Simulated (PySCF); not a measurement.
Indirect couplings

Geometry:
```
atom   x (Å)   y (Å)   z (Å)
  F1  -1.297   1.400  -0.494
  P2  -0.695   0.060  -0.002
  F3  -1.523  -1.064  -0.670
  P4   1.348  -0.076  -0.700
  H5  -1.046  -0.006   1.362
  H6   1.527  -1.215   0.149
  H7   1.721   0.873   0.305
```

Total charge +1.

Method: B3LYP/pcJ-1//PBE0-D3(BJ)/def2-SVP, PySCF 2.14.0 with density-fitted response routines; isolated molecule, single conformer, non-relativistic. Couplings are averaged over pairs made equivalent by symmetry, fast rotation or ring inversion, so a value needn't be that of the named pair in this geometry, while other rotamers aren't included; one pair stands for each set, and the list holds those of at least 1.5 Hz over up to four bonds.

Isotopes: 19F, 31P, 1H.

| pair | bonds | J (Hz) |
| --- | --- | --- |
| F1, P2 | 1 | -1501.9 |
| P2, P4 | 1 | -422.4 |
| P2, H5 | 1 | ? |
| P4, H6 | 1 | 186.6 |
| F1, F3 | 2 | ? |
| F1, P4 | 2 | 23.9 |
| F1, H5 | 2 | ? |
| P2, H6 | 2 | -2.5 |
| P4, H5 | 2 | -33.6 |
| H6, H7 | 2 | -12.1 |
| F1, H6 | 3 | 20.3 |

Estimate the withheld couplings, with signs.

Results:


- 1J(P2,H5) = 678.9 Hz (bond length 1.411 Å)
- 2J(F1,F3) = 139.1 Hz (angle at P2 106°)
- 2J(F1,H5) = 48.2 Hz (angle at P2 105°)

Cost: the B3LYP/pcJ-1 indirect spin-spin coupling run behind this (7 atoms in its input) took 15 s of wall time on one thread of Arm Neoverse V1, with a peak memory of 0.68 GiB. The host was shared, so the time is rough.
